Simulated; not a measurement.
Input (B3LYP-D3(BJ)/def2-TZVP):

Input:
```yaml
crystal:
  periodic: [false, false, false]
  atoms:
    - {symbol: Cl, position_ang: [-1.46113010, 0.87197681, -0.00761307]}
    - {symbol: C, position_ang: [-0.03988368, -0.15146204, 0.01733518]}
    - {symbol: Cl, position_ang: [1.47206096, 0.80095600, -0.05944332]}
    - {symbol: H, position_ang: [-0.00331308, -0.73441329, 0.92049343]}
    - {symbol: H, position_ang: [-0.00664253, -0.82303870, -0.84747658]}
basis:
  gaussian:
    orbitals: def2-TZVP
hamiltonian:
  xc: b3lyp
  dispersion: d3bj
magnetization: {spin_polarized: true, initial_magnetization: 2}
relax: {f_tol: 0.002, max_steps: 150}
```

Output:

```
WARN dft: RAYON_NUM_THREADS=1 ignored (pool sized by the plan → 1); use --threads N
Functional definition: B3LYP
integrals: 0.04 GiB planned
794 factors; their error is unknown
mean field: 0.50 GiB planned
mean field evaluation 1: about -26106.1350 eV, gradient 3.1e1 eV
mean field evaluation 2: about -26095.4697 eV, gradient 5.1e1 eV
mean field evaluation 4: about -26110.3120 eV, gradient 4.2e0 eV
mean field evaluation 8: about -26110.4042 eV, gradient 3.2e-1 eV
mean field evaluation 16: about -26110.4650 eV, gradient 8.3e-2 eV
mean field evaluation 32: about -26110.5327 eV, gradient 7.8e-5 eV
mean field evaluation 64: about -26110.3316 eV, gradient 3.4e0 eV
mean field -26110.53268435 eV, -959.5443777951 hartree, gradient 7.7e-8 eV, S^2 2.004584; 7 other end points of the search recorded, 0 dependent functions left out
the calculation of the forces begins
reference -26110.53291499 eV, -959.5443862709 hartree; 22, 20 occupied and 95, 97 virtual orbitals, 794 factors
relax step   1: F+E_penalty+E_count = -26110.71241239 eV  Δ(F+E_penalty+E_count) = +0.000e0 eV  max|allowed force component| = 6.021e0 eV/Å  Δτ_max = 0.0000 Å  (298 SCF iters, accepted)
these checks for a lower state are left out or cut short: starts, cluster_reference, orbital_swaps, neighbouring_geometries, increment
integrals: 0.04 GiB planned
794 factors; their error is unknown
mean field: 0.49 GiB planned
mean field -26111.57552573 eV, -959.5827015090 hartree, gradient 1.5e-5 eV, S^2 2.005299; 0 other end points of the search recorded, 0 dependent functions left out
the calculation of the forces begins
reference -26111.57575976 eV, -959.5827101094 hartree; 22, 20 occupied and 95, 97 virtual orbitals, 794 factors
relax step   2: F+E_penalty+E_count = -26111.74707338 eV  Δ(F+E_penalty+E_count) = -1.035e0 eV  max|allowed force component| = 3.852e0 eV/Å  Δτ_max = 0.1956 Å  (66 SCF iters, accepted)
these checks for a lower state are left out or cut short: starts, cluster_reference, orbital_swaps, neighbouring_geometries, increment
integrals: 0.04 GiB planned
794 factors; their error is unknown
mean field: 0.48 GiB planned
mean field evaluation 96: about -26112.3886 eV, gradient 4.3e-5 eV
mean field -26112.38857279 eV, -959.6125804374 hartree, gradient 6.0e-6 eV, S^2 2.006173; 0 other end points of the search recorded, 0 dependent functions left out
the calculation of the forces begins
reference -26112.38881094 eV, -959.6125891892 hartree; 22, 20 occupied and 95, 97 virtual orbitals, 794 factors
relax step   3: F+E_penalty+E_count = -26112.55176214 eV  Δ(F+E_penalty+E_count) = -8.047e-1 eV  max|allowed force component| = 2.518e0 eV/Å  Δτ_max = 0.1945 Å  (68 SCF iters, accepted)
these checks for a lower state are left out or cut short: starts, cluster_reference, orbital_swaps, neighbouring_geometries, increment
integrals: 0.04 GiB planned
794 factors; their error is unknown
mean field: 0.48 GiB planned
mean field -26112.99100287 eV, -959.6347193344 hartree, gradient 5.7e-9 eV, S^2 2.007009; 0 other end points of the search recorded, 0 dependent functions left out
the calculation of the forces begins
reference -26112.99124465 eV, -959.6347282199 hartree; 22, 20 occupied and 95, 97 virtual orbitals, 794 factors
relax step   4: F+E_penalty+E_count = -26113.15851624 eV  Δ(F+E_penalty+E_count) = -6.068e-1 eV  max|allowed force component| = 1.641e0 eV/Å  Δτ_max = 0.1996 Å  (167 SCF iters, accepted)
these checks for a lower state are left out or cut short: starts, cluster_reference, orbital_swaps, neighbouring_geometries, increment
integrals: 0.04 GiB planned
794 factors; their error is unknown
mean field: 0.48 GiB planned
mean field evaluation 128: about -26112.9023 eV, gradient 6.8e0 eV
mean field -26113.37680440 eV, -959.6488972793 hartree, gradient 1.7e-8 eV, S^2 2.007850; 0 other end points of the search recorded, 0 dependent functions left out
the calculation of the forces begins
reference -26113.37704812 eV, -959.6489062357 hartree; 22, 20 occupied and 95, 97 virtual orbitals, 794 factors
relax step   5: F+E_penalty+E_count = -26113.53534882 eV  Δ(F+E_penalty+E_count) = -3.768e-1 eV  max|allowed force component| = 1.744e0 eV/Å  Δτ_max = 0.1944 Å  (143 SCF iters, accepted)
[...]
these checks for a lower state are left out or cut short: starts, cluster_reference, orbital_swaps, neighbouring_geometries, increment
integrals: 0.04 GiB planned
794 factors; their error is unknown
mean field: 0.48 GiB planned
mean field -26113.68510889 eV, -959.6602272603 hartree, gradient 2.6e-5 eV, S^2 2.007825; 0 other end points of the search recorded, 0 dependent functions left out
the calculation of the forces begins
reference -26113.68534298 eV, -959.6602358628 hartree; 22, 20 occupied and 95, 97 virtual orbitals, 794 factors
relax step  22: F+E_penalty+E_count = -26113.85645232 eV  Δ(F+E_penalty+E_count) = -2.137e-4 eV  max|allowed force component| = 1.698e-1 eV/Å  Δτ_max = 0.0620 Å  (47 SCF iters, accepted)
these checks for a lower state are left out or cut short: starts, cluster_reference, orbital_swaps, neighbouring_geometries, increment
integrals: 0.04 GiB planned
794 factors; their error is unknown
mean field: 0.48 GiB planned
mean field evaluation 320: about -26113.6864 eV, gradient 1.4e-3 eV
mean field -26113.68636712 eV, -959.6602734993 hartree, gradient 2.3e-5 eV, S^2 2.007822; 0 other end points of the search recorded, 0 dependent functions left out
the calculation of the forces begins
reference -26113.68660076 eV, -959.6602820855 hartree; 22, 20 occupied and 95, 97 virtual orbitals, 794 factors
relax step  23: F+E_penalty+E_count = -26113.85740667 eV  Δ(F+E_penalty+E_count) = -9.543e-4 eV  max|allowed force component| = 1.501e-1 eV/Å  Δτ_max = 0.0418 Å  (47 SCF iters, accepted)
these checks for a lower state are left out or cut short: starts, cluster_reference, orbital_swaps, neighbouring_geometries, increment
integrals: 0.04 GiB planned
794 factors; their error is unknown
mean field: 0.48 GiB planned
mean field -26113.68884282 eV, -959.6603644798 hartree, gradient 1.8e-5 eV, S^2 2.007846; 0 other end points of the search recorded, 0 dependent functions left out
the calculation of the forces begins
reference -26113.68907862 eV, -959.6603731450 hartree; 22, 20 occupied and 95, 97 virtual orbitals, 794 factors
relax step  24: F+E_penalty+E_count = -26113.85802540 eV  Δ(F+E_penalty+E_count) = -6.187e-4 eV  max|allowed force component| = 5.113e-1 eV/Å  Δτ_max = 0.1950 Å  (47 SCF iters, accepted)
these checks for a lower state are left out or cut short: starts, cluster_reference, orbital_swaps, neighbouring_geometries, increment
integrals: 0.04 GiB planned
794 factors; their error is unknown
mean field: 0.48 GiB planned
mean field -26113.69681547 eV, -959.6606574690 hartree, gradient 1.8e-5 eV, S^2 2.007885; 0 other end points of the search recorded, 0 dependent functions left out
the calculation of the forces begins
reference -26113.69705221 eV, -959.6606661691 hartree; 22, 20 occupied and 95, 97 virtual orbitals, 794 factors
relax step  25: F+E_penalty+E_count = -26113.86484976 eV  Δ(F+E_penalty+E_count) = -6.824e-3 eV  max|allowed force component| = 5.727e-1 eV/Å  Δτ_max = 0.1335 Å  (48 SCF iters, accepted)
these checks for a lower state are left out or cut short: starts, cluster_reference, orbital_swaps, neighbouring_geometries, increment
integrals: 0.04 GiB planned
794 factors; their error is unknown
mean field: 0.48 GiB planned
mean field -26113.73331163 eV, -959.6619986783 hartree, gradient 1.5e-5 eV, S^2 2.007725; 0 other end points of the search recorded, 0 dependent functions left out
the calculation of the forces begins
reference -26113.73354555 eV, -959.6620072746 hartree; 22, 20 occupied and 95, 97 virtual orbitals, 794 factors
relax step  26: F+E_penalty+E_count = -26113.89967626 eV  Δ(F+E_penalty+E_count) = -3.483e-2 eV  max|allowed force component| = 1.898e-1 eV/Å  Δτ_max = 0.2000 Å  (50 SCF iters, accepted)
these checks for a lower state are left out or cut short: starts, cluster_reference, orbital_swaps, neighbouring_geometries, increment
integrals: 0.04 GiB planned
794 factors; their error is unknown
mean field: 0.48 GiB planned
mean field evaluation 352: about -26113.7081 eV, gradient 2.1e-2 eV
mean field -26113.76281602 eV, -959.6630829444 hartree, gradient 1.7e-5 eV, S^2 2.007664; 0 other end points of the search recorded, 0 dependent functions left out
the calculation of the forces begins
reference -26113.76305230 eV, -959.6630916277 hartree; 22, 20 occupied and 95, 97 virtual orbitals, 794 factors
relax step  27: F+E_penalty+E_count = -26113.92865130 eV  Δ(F+E_penalty+E_count) = -2.898e-2 eV  max|allowed force component| = 1.085e-1 eV/Å  Δτ_max = 0.2000 Å  (48 SCF iters, accepted)
these checks for a lower state are left out or cut short: starts, cluster_reference, orbital_swaps, neighbouring_geometries, increment
integrals: 0.04 GiB planned
794 factors; their error is unknown
mean field: 0.48 GiB planned
mean field -26113.76284097 eV, -959.6630838616 hartree, gradient 2.7e-5 eV, S^2 2.007790; 0 other end points of the search recorded, 0 dependent functions left out
the calculation of the forces begins
reference -26113.76307527 eV, -959.6630924717 hartree; 22, 20 occupied and 95, 97 virtual orbitals, 794 factors
relax step  28: F+E_penalty+E_count = -26113.92980382 eV  Δ(F+E_penalty+E_count) = -1.153e-3 eV  max|allowed force component| = 6.728e-1 eV/Å  Δτ_max = 0.1952 Å  (47 SCF iters, accepted)
these checks for a lower state are left out or cut short: starts, cluster_reference, orbital_swaps, neighbouring_geometries, increment
integrals: 0.04 GiB planned
794 factors; their error is unknown
mean field: 0.48 GiB planned
mean field -26113.78234688 eV, -959.6638006904 hartree, gradient 2.0e-5 eV, S^2 2.007687; 0 other end points of the search recorded, 0 dependent functions left out
the calculation of the forces begins
reference -26113.78257968 eV, -959.6638092456 hartree; 22, 20 occupied and 95, 97 virtual orbitals, 794 factors
relax step  29: F+E_penalty+E_count = -26113.94864010 eV  Δ(F+E_penalty+E_count) = -1.884e-2 eV  max|allowed force component| = 2.311e-2 eV/Å  Δτ_max = 0.0653 Å  (43 SCF iters, accepted)
these checks for a lower state are left out or cut short: starts, cluster_reference, orbital_swaps, neighbouring_geometries, increment
integrals: 0.04 GiB planned
794 factors; their error is unknown
mean field: 0.48 GiB planned
mean field -26113.78217728 eV, -959.6637944577 hartree, gradient 2.6e-5 eV, S^2 2.007700; 0 other end points of the search recorded, 0 dependent functions left out
the calculation of the forces begins
reference -26113.78240954 eV, -959.6638029931 hartree; 22, 20 occupied and 95, 97 virtual orbitals, 794 factors
relax step  30: F+E_penalty+E_count = -26113.94885769 eV  Δ(F+E_penalty+E_count) = -2.176e-4 eV  max|allowed force component| = 4.078e-2 eV/Å  Δτ_max = 0.0264 Å  (46 SCF iters, accepted)
these checks for a lower state are left out or cut short: starts, cluster_reference, orbital_swaps, neighbouring_geometries, increment
integrals: 0.04 GiB planned
794 factors; their error is unknown
mean field: 0.48 GiB planned
mean field evaluation 384: about -26113.7824 eV, gradient 1.7e-1 eV
mean field -26113.78243593 eV, -959.6638039628 hartree, gradient 2.1e-5 eV, S^2 2.007704; 0 other end points of the search recorded, 0 dependent functions left out
the calculation of the forces begins
reference -26113.78266822 eV, -959.6638124994 hartree; 22, 20 occupied and 95, 97 virtual orbitals, 794 factors
relax step  31: F+E_penalty+E_count = -26113.94900195 eV  Δ(F+E_penalty+E_count) = -1.443e-4 eV  max|allowed force component| = 3.343e-2 eV/Å  Δτ_max = 0.0073 Å  (44 SCF iters, accepted)
these checks for a lower state are left out or cut short: starts, cluster_reference, orbital_swaps, neighbouring_geometries, increment
integrals: 0.04 GiB planned
794 factors; their error is unknown
mean field: 0.48 GiB planned
mean field -26113.78234702 eV, -959.6638006957 hartree, gradient 2.1e-5 eV, S^2 2.007706; 0 other end points of the search recorded, 0 dependent functions left out
the calculation of the forces begins
reference -26113.78257933 eV, -959.6638092327 hartree; 22, 20 occupied and 95, 97 virtual orbitals, 794 factors
relax step  32: F+E_penalty+E_count = -26113.94902913 eV  Δ(F+E_penalty+E_count) = -2.719e-5 eV  max|allowed force component| = 1.381e-2 eV/Å  Δτ_max = 0.0053 Å  (44 SCF iters, accepted)
these checks for a lower state are left out or cut short: starts, cluster_reference, orbital_swaps, neighbouring_geometries, increment
integrals: 0.04 GiB planned
794 factors; their error is unknown
mean field: 0.48 GiB planned
mean field -26113.78238435 eV, -959.6638020676 hartree, gradient 2.1e-5 eV, S^2 2.007705; 0 other end points of the search recorded, 0 dependent functions left out
the calculation of the forces begins
reference -26113.78261664 eV, -959.6638106038 hartree; 22, 20 occupied and 95, 97 virtual orbitals, 794 factors
relax step  33: F+E_penalty+E_count = -26113.94903515 eV  Δ(F+E_penalty+E_count) = -6.021e-6 eV  max|allowed force component| = 4.693e-4 eV/Å  Δτ_max = 0.0019 Å  (36 SCF iters, accepted)
integrals: 0.04 GiB planned
794 factors; their error is unknown
mean field: 0.48 GiB planned
mean field evaluation 416: about -26113.7824 eV, gradient 9.7e-3 eV
mean field -26113.78238435 eV, -959.6638020676 hartree, gradient 2.2e-5 eV, S^2 2.007705; 5 other end points of the search recorded, 0 dependent functions left out
the calculation of the forces begins
reference -26113.78261664 eV, -959.6638106038 hartree; 22, 20 occupied and 95, 97 virtual orbitals, 794 factors
Total energy: -26113.94926743 eV, -959.6699349077 hartree
Atom 0 at    -0.553184     0.997944    -0.559742 Å, force     0.000248    -0.000144     0.000089 eV/Å
Atom 1 at    -0.454108    -0.632452    -0.087279 Å, force    -0.000464    -0.000125    -0.000469 eV/Å
Atom 2 at     1.819975     1.800913     0.576481 Å, force    -0.000050     0.000141     0.000059 eV/Å
Atom 3 at     0.413066    -0.926401     0.477903 Å, force     0.000190    -0.000032     0.000041 eV/Å
Atom 4 at    -1.264658    -1.275985    -0.384068 Å, force     0.000076     0.000160     0.000280 eV/Å
Dipole moment:    -0.352070    -0.396653    -0.098271 e Å
```
